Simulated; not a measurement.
A nudged elastic band was laid between two geometries of H₅MgNSi (8 atoms, charge 0, multiplicity 1).

Method: RKS B3LYP-D4/def2-SVP.

```
movable images  : 7
climbing image  : yes
spring          : 5.0 eV/Å²
optimiser       : quadratic models (default)
start path      : IDPP
force threshold : 0.03 eV/Å
iteration limit : 39
end points      : relaxed
```

Initial state:

```xyz
8
Properties=species:S:1:pos:R:3
N -0.698 0.041 -0.427
Si 0.984 0.765 0.163
Mg 0.093 -1.514 0.845
H -0.765 -0.092 -1.439
H -1.515 0.601 -0.171
H 0.588 2.091 0.756
H 1.665 1.163 -1.120
H -0.351 -3.055 1.393
```

Final state:

```xyz
8
Properties=species:S:1:pos:R:3
N -1.147 0.640 -0.689
Si 0.456 0.529 0.045
Mg 0.700 -1.846 1.052
H -1.365 -0.013 -1.437
H -1.483 1.563 -0.955
H 0.454 1.566 1.134
H 1.583 0.973 -0.861
H 0.803 -3.413 1.712
```

Q: Which bonds break or form, and what moves?

A: Bonds broken: N1–Mg3. The dihedral H4–N1–Si2–H6 goes from 116 to -178°.

Q: Give the energies along the band, and the barrier.

A: The forces met the threshold. The highest image is number 4 of 0 to 8, 0.190 eV above the first end and 0.062 eV above the last; the last end lies 0.129 eV above the first. A vibrational analysis at the climbing image gives one clearly imaginary mode, 127i cm⁻¹: a first-order saddle point. The orbitals stay closed-shell, which can raise the energy where a bond breaks towards radicals; this wasn't checked here.

```json
{"image": "0", "path coordinate (Å)": "0.00", "energy (eV)": "0.000", "N1–Mg3 (Å)": "2.16", "dihedral H4–N1–Si2–H6 (°)": "116"}
{"image": "1", "path coordinate (Å)": "0.32", "energy (eV)": "0.009", "N1–Mg3 (Å)": "2.19", "dihedral H4–N1–Si2–H6 (°)": "134"}
{"image": "2", "path coordinate (Å)": "0.64", "energy (eV)": "0.078", "N1–Mg3 (Å)": "2.36", "dihedral H4–N1–Si2–H6 (°)": "146"}
{"image": "3", "path coordinate (Å)": "0.96", "energy (eV)": "0.164", "N1–Mg3 (Å)": "2.62", "dihedral H4–N1–Si2–H6 (°)": "154"}
{"image": "4", "path coordinate (Å)": "1.28", "energy (eV)": "0.190", "N1–Mg3 (Å)": "2.88", "dihedral H4–N1–Si2–H6 (°)": "162"}
{"image": "5", "path coordinate (Å)": "1.60", "energy (eV)": "0.177", "N1–Mg3 (Å)": "3.10", "dihedral H4–N1–Si2–H6 (°)": "168"}
{"image": "6", "path coordinate (Å)": "1.93", "energy (eV)": "0.154", "N1–Mg3 (Å)": "3.27", "dihedral H4–N1–Si2–H6 (°)": "173"}
{"image": "7", "path coordinate (Å)": "2.26", "energy (eV)": "0.136", "N1–Mg3 (Å)": "3.42", "dihedral H4–N1–Si2–H6 (°)": "178"}
{"image": "8", "path coordinate (Å)": "2.58", "energy (eV)": "0.129", "N1–Mg3 (Å)": "3.55", "dihedral H4–N1–Si2–H6 (°)": "-178"}
```

Q: What is the geometry of the highest image?

A: 
```xyz
8
Properties=species:S:1:pos:R:3
N -0.927 0.318 -0.538
Si 0.757 0.654 0.022
Mg 0.503 -1.674 0.971
H -1.005 -0.192 -1.419
H -1.601 1.084 -0.565
H 0.568 1.754 1.029
H 1.630 1.273 -1.041
H 0.074 -3.216 1.542
```

Q: What are the harmonic wavenumbers there?

A: 127i, 280, 314, 355, 366, 393, 573, 664, 725, 788, 911, 954, 1555, 1606, 2115, 2150, 3499, 3585 cm⁻¹.

The run took 6.5 min on 1 thread of Intel(R) Xeon(R) Processor @ 2.50GHz (Skylake/Cascade Lake), with other jobs on the host, peak memory 0.17 GiB.
